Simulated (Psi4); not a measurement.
**CCSD(T)/6-31G run of Al2H6 ((H2Al-mu-H)2)**

What is the energy change on altering one bond length of Al2H6 ((H2Al-mu-H)2) at CCSD(T)/6-31G? 

The results are computed with Psi4 1.11.

### 1 Starting point

The species is Al2H6 (8 atoms), meant as a singlet with charge 0. Geometry: a GFN2-xTB relaxation, a rough one for these elements and not checked as a minimum.

Some angles: Al1–Al5–H4 45.3°, Al1–Al5–H6 149.7°, Al1–Al5–H7 87.6°, Al5–Al1–H8 45.3°, H2–Al1–Al5 150.1°, H3–Al1–Al5 87.5°, H4–Al5–H6 117.4°, H4–Al5–H7 106.0°, H6–Al5–H7 122.7°, H2–Al1–H3 122.4°.

### 2 The energy at CCSD(T)/6-31G

The input, al2h6.dat:

```
memory 1600 mb

molecule mol {
  0 1
  Al    -0.352220     0.504670    -1.140050
  H     -0.405500     1.657990    -2.182450
  H     -1.047740    -0.865200    -1.376770
  H     -0.714070     0.919060     0.615110
  Al     0.405410    -0.405650     1.163050
  H      1.156470    -0.196140     2.508820
  H     -0.298360    -1.740920     0.792220
  H      1.256010     0.126190    -0.379940
  no_reorient
  no_com
}

set {
  basis       6-31G
  reference   rhf
  scf_type    pk
  freeze_core true
}

energy("ccsd(t)")
print_variables()
```

The run is started by

```
$ psi4 -n 1 al2h6.dat al2h6.out
```

al2h6.out:

```text
[...]
  Running in c1 symmetry.
[...]
  Nuclear repulsion =   78.024575075679223
[...]
  Multiplicity = 1
[...]
  Nalpha       = 16
  Nbeta        = 16
[...]
    Number of basis functions: 38
[...]
   @RHF iter   1:  -487.17144916131656   -7.40826e-01   2.48190e-03 ADIIS/DIIS
[...]
   @RHF iter   8:  -487.18630790436771   -1.30740e-11   9.55770e-09 DIIS
[...]
    Orbital Energies [Eh]
    ---------------------
    Doubly Occupied:
       1A    -58.502216     2A    -58.502018     3A     -4.929846
       4A     -4.929635     5A     -3.243817     6A     -3.243119
       7A     -3.242166     8A     -3.242142     9A     -3.241958
      10A     -3.241927    11A     -0.689177    12A     -0.539784
      13A     -0.468666    14A     -0.464067    15A     -0.457641
      16A     -0.412323
[...]
  @RHF Final Energy:  -487.18630790436771
   => Energetics <=
    Nuclear Repulsion Energy =             78.0245750756792233
    One-Electron Energy =                -831.7207635993333952
    Two-Electron Energy =                 266.5098806192864913
    Total Energy =                       -487.1863079043677089
[...]
 Multipole Moments:
 ------------------------------------------------------------------------------------
     Multipole            Electronic (a.u.)      Nuclear  (a.u.)        Total (a.u.)
 ------------------------------------------------------------------------------------
 L = 1.  Multiply by 2.5417464519 to convert [e a0] to [Debye]
 Dipole X            :         -1.0604579            1.2061744            0.1457165
 Dipole Y            :         -1.9752234            2.2454482            0.2702248
 Dipole Z            :         -0.4567452            0.5215455            0.0648003
 Magnitude           :                                                    0.3137735
[...]
      * MP2 total energy                      = -487.276838277237914
[...]
      * CCSD total energy                     = -487.311025369775905
[...]
      * CCSD(T) total energy                  = -487.313019347462898
[...]
```

Run time: 2.8 s. Hardware: 1 thread of Intel Xeon 6975P-C (Granite Rapids), shared host; peak memory 0.19 GiB.

### 3 The distorted shape, same level

The input, al2h6.xyz:

```xyz
8
Al2H6
Al    -0.330908     0.043343    -0.723091
H     -0.405500     1.657990    -2.182450
H     -1.026428    -1.326527    -0.959811
H     -0.692758     0.457733     1.032069
Al     0.426722    -0.866977     1.580009
H      1.177782    -0.657467     2.925779
H     -0.277048    -2.202247     1.209179
H      1.277322    -0.335137     0.037019
```

The input, calc.py:

```python
import psi4

psi4.set_memory('1600 MB')
psi4.set_num_threads(1)
psi4.set_output_file('output.dat', False)

with open('al2h6.xyz') as f:
    atoms = ''.join(f.readlines()[2:])
molecule = psi4.geometry('0 1\n' + atoms + 'no_reorient\nno_com')

psi4.set_options({
    'basis': '6-31G',
    'reference': 'rhf',
    'scf_type': 'pk',
    'freeze_core': True,
})

result = psi4.energy('ccsd(t)', molecule=molecule)
print(f'ccsd(t) energy: {result:.10f} Eh')
for k, v in sorted(psi4.core.scalar_variables().items()):
    print(f'{k:45s} {v:18.10f}')
```

The run is started by

```
$ python calc.py
```

output.dat:

```text
[...]
  Running in c1 symmetry.
[...]
  Nuclear repulsion =   76.426849366565150
[...]
  Multiplicity = 1
[...]
  Nalpha       = 16
  Nbeta        = 16
[...]
    Number of basis functions: 38
[...]
   @RHF iter   1:  -487.12423250628672   -8.03600e-01   2.49953e-03 ADIIS/DIIS
[...]
   @RHF iter   9:  -487.13918895957738   -2.16005e-12   4.23169e-09 DIIS
[...]
    Orbital Energies [Eh]
    ---------------------
    Doubly Occupied:
       1A    -58.543985     2A    -58.511476     3A     -4.963160
       4A     -4.939212     5A     -3.276889     6A     -3.276346
       7A     -3.275763     8A     -3.252909     9A     -3.251463
      10A     -3.251422    11A     -0.697458    12A     -0.531087
      13A     -0.478063    14A     -0.467856    15A     -0.442531
      16A     -0.379627
[...]
  @RHF Final Energy:  -487.13918895957738
   => Energetics <=
    Nuclear Repulsion Energy =             76.4268493665651505
    One-Electron Energy =                -828.0535830221228935
    Two-Electron Energy =                 264.4875446959803185
    Total Energy =                       -487.1391889595773819
[...]
 Multipole Moments:
 ------------------------------------------------------------------------------------
     Multipole            Electronic (a.u.)      Nuclear  (a.u.)        Total (a.u.)
 ------------------------------------------------------------------------------------
 L = 1.  Multiply by 2.5417464519 to convert [e a0] to [Debye]
 Dipole X            :         -2.2884047            2.4546635            0.1662588
 Dipole Y            :         24.6311784          -24.7797840           -0.1486056
 Dipole Z            :        -24.4997491           24.9476333            0.4478842
 Magnitude           :                                                    0.5003257
[...]
      * MP2 total energy                      = -487.235165481935610
[...]
      * CCSD total energy                     = -487.275280128837437
[...]
      * CCSD(T) total energy                  = -487.277763045515201
```

Standard output:

```text
ccsd(t) energy: -487.2777630455 Eh
(T) CORRECTION ENERGY                              -0.0024829167
CC D1 DIAGNOSTIC                                    0.0389044374
CC D2 DIAGNOSTIC                                    0.2127660249
CC NEW D1 DIAGNOSTIC                                0.0389044374
CC T1 DIAGNOSTIC                                    0.0156273831
CCSD CORRELATION ENERGY                            -0.1360911693
CCSD DOUBLES ENERGY                                -0.1360911693
CCSD ITERATIONS                                    14.0000000000
CCSD OPPOSITE-SPIN CORRELATION ENERGY              -0.1281267670
CCSD SAME-SPIN CORRELATION ENERGY                  -0.0079644022
CCSD SINGLES ENERGY                                 0.0000000000
CCSD TOTAL ENERGY                                -487.2752801288
CCSD(T) CORRELATION ENERGY                         -0.1385740859
CCSD(T) TOTAL ENERGY                             -487.2777630455
CURRENT CORRELATION ENERGY                         -0.1385740859
CURRENT ENERGY                                   -487.2777630455
CURRENT REFERENCE ENERGY                         -487.1391889596
DD SOLVATION ENERGY                                 0.0000000000
HF KINETIC ENERGY                                 487.0436957366
HF POTENTIAL ENERGY                              -974.1828846962
HF TOTAL ENERGY                                  -487.1391889596
HF VIRIAL RATIO                                     2.0001960671
MP2 CORRELATION ENERGY                             -0.0959765224
MP2 DOUBLES ENERGY                                 -0.0959765224
MP2 OPPOSITE-SPIN CORRELATION ENERGY               -0.0894618263
MP2 SAME-SPIN CORRELATION ENERGY                   -0.0065146961
MP2 SINGLES ENERGY                                 -0.0000000000
MP2 TOTAL ENERGY                                 -487.2351654819
NUCLEAR REPULSION ENERGY                           76.4268493666
ONE-ELECTRON ENERGY                              -828.0535830221
PCM POLARIZATION ENERGY                             0.0000000000
PE ENERGY                                           0.0000000000
SCF ITERATION ENERGY                             -487.1391889596
SCF ITERATIONS                                      9.0000000000
SCF TOTAL ENERGY                                 -487.1391889596
TWO-ELECTRON ENERGY                               264.4875446960
```

Wall time 3 s (1 thread of Intel Xeon 6975P-C (Granite Rapids), shared host); peak memory 0.19 GiB.

### 4 Outcome

At CCSD(T)/6-31G, 10 core orbitals frozen:

| quantity | value |
| --- | --- |
| first shape: total energy | -487.31302 Eh |
| first shape: HOMO energy (Hartree–Fock orbitals) | -11.22 eV |
| first shape: LUMO energy (Hartree–Fock orbitals) | 1.58 eV |
| first shape: HOMO–LUMO gap (Hartree–Fock orbitals) | 12.80 eV |
| first shape: correlation energy (10 core orbitals frozen) | -126.7 mEh |
| first shape: (T) correction | -1.99 mEh |
| first shape: T1 diagnostic | 0.012 |
| distorted shape: total energy | -487.27776 Eh |
| distorted shape: HOMO energy (Hartree–Fock orbitals) | -10.33 eV |
| distorted shape: LUMO energy (Hartree–Fock orbitals) | 1.38 eV |
| distorted shape: HOMO–LUMO gap (Hartree–Fock orbitals) | 11.71 eV |
| distorted shape: correlation energy (10 core orbitals frozen) | -138.6 mEh |
| distorted shape: (T) correction | -2.48 mEh |
| distorted shape: T1 diagnostic | 0.016 |
| energy change with the Al1–H2 bond stretched from 1.556 to 2.178 Å | 0.959 eV |

In words: With the Al1–H2 bond stretched from 1.556 to 2.178 Å the energy rises by 0.96 eV (22.1 kcal/mol). The first shape isn't relaxed at this level, so the change isn't measured from a minimum. The triples (first shape) make up 1.6 % of the correlation energy. The triples (distorted shape) make up 1.8 % of the correlation energy.
